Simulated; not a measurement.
## Tetragonal perovskite KNbO3 (high-temperature phase): bulk modulus by level of theory

No measured value is used here.

```
level (code)     value (GPa)  cell (Å³/atom)
---------------  -----------  --------------
LDA             170           12.42
PBE            61.1           13.48
PBEsol          ___           12.82
r²SCAN          117           12.99
```

### Question
What belongs in the gaps?

### Answer

- PBEsol, value (GPa): 130

LDA, PBE, PBEsol, r²SCAN: the bulk modulus is −V dP/dV from two relaxed cells at ±2 % in volume. LDA, PBE, PBEsol, r²SCAN: the relaxation could not lower the start's symmetry, so the cell can be a saddle point above a distorted one. Each level is taken at its own relaxed cell. Cutoffs differ between the levels. The program's density-functional and Hartree–Fock values are scalar-relativistic unless marked +SOC, with PAW data made under PBE.
